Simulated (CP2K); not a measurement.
**NO+ (nitrosonium) at B3LYP/6-31G(d) (spherical functions)**

Aim: the energy change on altering one bond length of NO+ (nitrosonium) at B3LYP/6-31G* (spherical functions), from 2 runs. 

The results are computed with CP2K 2026.2.

12 further runs of the same task are left out: 10 that didn't finish, 2 set aside as unsound or not needed.

## Step 1: The system as given

The species is NO+ (2 atoms), meant as a singlet with charge +1. As SMILES, `N#[O+]`. The bond length is the measured one.

Bond lengths: N1–O2 1.063 Å.

## Step 2: The energy at B3LYP/6-31G(d) (spherical functions)

calc.inp

```
&GLOBAL
   PROJECT_NAME calc
   RUN_TYPE ENERGY
   PRINT_LEVEL MEDIUM
&END

&FORCE_EVAL
   METHOD QUICKSTEP
   &DFT
      BASIS_SET_FILE_NAME ./6_31gs.basis
      POTENTIAL_FILE_NAME POTENTIAL
      CHARGE 1
      &QS
         METHOD GAPW
         EPS_DEFAULT 1.0E-10
      &END
      &MGRID
         CUTOFF 280
         REL_CUTOFF 50
         NGRIDS 4
      &END
      &POISSON
         PERIODIC NONE
         POISSON_SOLVER MULTIPOLE
      &END
      &SCF
         SCF_GUESS ATOMIC
         EPS_SCF 1.0E-07
         MAX_SCF 80
         ADDED_MOS 3
         &DIAGONALIZATION
            ALGORITHM STANDARD
         &END
         &MIXING
            METHOD DIRECT_P_MIXING
            ALPHA 0.4
         &END
      &END
      &XC
         &XC_FUNCTIONAL
            &HYB_GGA_XC_B3LYP
            &END
         &END
         &HF
            FRACTION 0.2
            &SCREENING
               EPS_SCHWARZ 1.0E-10
            &END
            &MEMORY
               MAX_MEMORY 1050
            &END
         &END
      &END
      &PRINT
         &MOMENTS
            PERIODIC F
            REFERENCE COM
            MAX_MOMENT 1
         &END
         &MO ON
            ENERGIES T
            OCCUPATION_NUMBERS T
            NDIGITS 6
            &EACH
               QS_SCF 0
            &END
            ADD_LAST NUMERIC
         &END
         &LOWDIN ON
         &END
         &HIRSHFELD OFF
         &END
      &END
   &END
   &SUBSYS
      &CELL
         ABC 7 7 8.1
         PERIODIC NONE
      &END
      &COORD
         N      0.000000     0.000000     0.000000
         O      0.000000     0.000000     1.063220
      &END
      &TOPOLOGY
         &CENTER_COORDINATES
         &END
      &END
      &KIND N
         BASIS_SET 6-31Gs
         POTENTIAL ALL
         LEBEDEV_GRID 194
         RADIAL_GRID 100
      &END
      &KIND O
         BASIS_SET 6-31Gs
         POTENTIAL ALL
         LEBEDEV_GRID 194
         RADIAL_GRID 100
      &END
   &END
&END
```

Run with:

```console
$ OMP_NUM_THREADS=1 cp2k.psmp -i calc.inp -o calc.out
```

The log of the run:

```text
CP2K| version string:                                       CP2K version 2026.2
[...]
 GLOBAL| Method name                                                        CP2K
[...]
 GLOBAL| Run type                                                         ENERGY
[...]
 DFT| Spin restricted Kohn-Sham (RKS) calculation                            RKS
 DFT| Multiplicity                                                             1
[...]
 DFT| Charge                                                                   1
[...]
 FUNCTIONAL| HYB_GGA_XC_B3LYP:
[...]
 QS| Method:                                                                GAPW
[...]
 QS| Density cutoff [a.u.]:                                                140.0
[...]
 QS| Relative density cutoff [a.u.]:                                        25.0
[...]
                             - Atoms:                                          2
[...]
                             - Spherical basis functions:                     28
[...]
 Number of electrons:                                                         14
[...]
     1 P_Mix/Diag. 0.40E+00    1.0     0.53775856      -124.9159976783 -1.25E+02
[...]
    13 DIIS/Diag.  0.11E-06    0.4     0.00000006      -129.5275694166 -1.45E-12
  *** SCF run converged in    13 steps ***
[...]
  Overlap energy of the core charge distribution:               0.00000365039750
  Self energy of the core charge distribution:               -120.70969697105313
  Core Hamiltonian energy:                                    -14.73661203961644
  Hartree energy:                                              24.66208692846481
  Exchange-correlation energy:                                 -4.57783550356891
  Hartree-Fock Exchange energy:                                -2.86817312395925
[...]
                     Mulliken Population Analysis
 #  Atom  Element  Kind  Atomic population                           Net charge
       1     N        1          6.324278                              0.675722
       2     O        2          7.675722                              0.324278
 # Total charge                             14.000000                  1.000000
[...]
  Dipole moment [Debye]
    X=  0.4236305E-09 Y=  0.4236251E-09 Z= -0.4207870E+00  Total=      0.4207870
 ENERGY| Total FORCE_EVAL ( QS ) energy [hartree]           -129.527569416646486
[...]
```

Run time: 6.6 s. Hardware: 1 thread of Arm Neoverse V1, shared host; peak memory 0.31 GiB.

## Step 3: The distorted shape at the same level

molecule.inp

```
&GLOBAL
   PROJECT_NAME molecule
   RUN_TYPE ENERGY
   PRINT_LEVEL MEDIUM
&END GLOBAL

&FORCE_EVAL
   METHOD QUICKSTEP
   &DFT
      BASIS_SET_FILE_NAME ./6_31gs.basis
      POTENTIAL_FILE_NAME POTENTIAL
      CHARGE 1
      &QS
         METHOD GAPW
         EPS_DEFAULT 1.0E-10
      &END QS
      &MGRID
         CUTOFF 280
         REL_CUTOFF 50
         NGRIDS 4
      &END MGRID
      &POISSON
         PERIODIC NONE
         POISSON_SOLVER MULTIPOLE
      &END POISSON
      &SCF
         SCF_GUESS ATOMIC
         EPS_SCF 1.0E-07
         MAX_SCF 40
         &OT
            MINIMIZER CG
            PRECONDITIONER FULL_SINGLE_INVERSE
         &END OT
         &OUTER_SCF
            EPS_SCF 1.0E-07
            MAX_SCF 10
         &END OUTER_SCF
      &END SCF
      &XC
         &XC_FUNCTIONAL
            &HYB_GGA_XC_B3LYP
            &END HYB_GGA_XC_B3LYP
         &END XC_FUNCTIONAL
         &HF
            FRACTION 0.2
            &SCREENING
               EPS_SCHWARZ 1.0E-10
            &END SCREENING
            &MEMORY
               MAX_MEMORY 1050
            &END MEMORY
         &END HF
      &END XC
      &PRINT
         &MOMENTS
            PERIODIC F
            REFERENCE COM
            MAX_MOMENT 1
         &END MOMENTS
         &MO_CUBES
            NLUMO 3
            NHOMO -1
            WRITE_CUBE F
         &END MO_CUBES
         &LOWDIN ON
         &END LOWDIN
         &HIRSHFELD OFF
         &END HIRSHFELD
      &END PRINT
   &END DFT
   &SUBSYS
      &CELL
         ABC 7 7 8.2
         PERIODIC NONE
      &END CELL
      &COORD
         N      3.500000     3.500000     3.488650
         O      3.500000     3.500000     4.711350
      &END COORD
      &KIND N
         BASIS_SET 6-31Gs
         POTENTIAL ALL
         LEBEDEV_GRID 194
         RADIAL_GRID 100
      &END KIND
      &KIND O
         BASIS_SET 6-31Gs
         POTENTIAL ALL
         LEBEDEV_GRID 194
         RADIAL_GRID 100
      &END KIND
   &END SUBSYS
&END FORCE_EVAL
```

Run with:

```console
$ OMP_NUM_THREADS=1 cp2k.psmp molecule.inp > molecule.out
```

The log of the run:

```text
CP2K| version string:                                       CP2K version 2026.2
[...]
 GLOBAL| Method name                                                        CP2K
[...]
 GLOBAL| Run type                                                         ENERGY
[...]
 DFT| Spin restricted Kohn-Sham (RKS) calculation                            RKS
 DFT| Multiplicity                                                             1
[...]
 DFT| Charge                                                                   1
[...]
 FUNCTIONAL| HYB_GGA_XC_B3LYP:
[...]
 QS| Method:                                                                GAPW
[...]
 QS| Density cutoff [a.u.]:                                                140.0
[...]
 QS| Relative density cutoff [a.u.]:                                        25.0
[...]
                             - Atoms:                                          2
[...]
                             - Spherical basis functions:                     28
[...]
 Number of electrons:                                                         14
[...]
     1 OT CG       0.80E-01    1.0     1.48685087      -117.7422572925 -1.18E+02
[...]
    20 OT CG       0.83E-02    0.5     0.00000005      -129.4796253363 -3.13E-13
  *** SCF run converged in    20 steps ***
[...]
  Overlap energy of the core charge distribution:               0.00000003117707
  Self energy of the core charge distribution:               -120.70969697105313
  Core Hamiltonian energy:                                    -15.32452296723918
  Hartree energy:                                              25.13276528347798
  Exchange-correlation energy:                                 -4.45395539595604
  Hartree-Fock Exchange energy:                                -2.82273849178484
[...]
                     Mulliken Population Analysis
 #  Atom  Element  Kind  Atomic population                           Net charge
       1     N        1          6.276401                              0.723599
       2     O        2          7.723599                              0.276401
 # Total charge                             14.000000                  1.000000
[...]
  Dipole moment [Debye]
    X= -0.7112940E-08 Y=  0.1578656E-07 Z= -0.7711876E+00  Total=      0.7711876
[...]
 HOMO - LUMO gap [eV] :    9.493758
 ENERGY| Total FORCE_EVAL ( QS ) energy [hartree]           -129.479625336331395
[...]
```

Wall time 79 s (1 thread of Arm Neoverse V1, shared host); peak memory 0.33 GiB.

## Step 4: Results

Level: B3LYP/6-31G* (spherical functions).

| quantity | value |
| --- | --- |
| first shape: total energy | -129.52757 Eh |
| first shape: HOMO energy | -25.05 eV |
| first shape: LUMO energy | -13.54 eV |
| first shape: HOMO–LUMO gap | 11.52 eV |
| distorted shape: total energy | -129.47963 Eh |
| distorted shape: HOMO energy | -24.70 eV |
| distorted shape: LUMO energy | -15.20 eV |
| distorted shape: HOMO–LUMO gap | 9.49 eV |
| energy change with the N1–O2 bond stretched from 1.063 to 1.223 Å | 1.305 eV |

What this shows: With the N1–O2 bond stretched from 1.063 to 1.223 Å the energy rises by 1.30 eV (126 kJ/mol). The first shape isn't relaxed at this level, so the change isn't measured from a minimum.
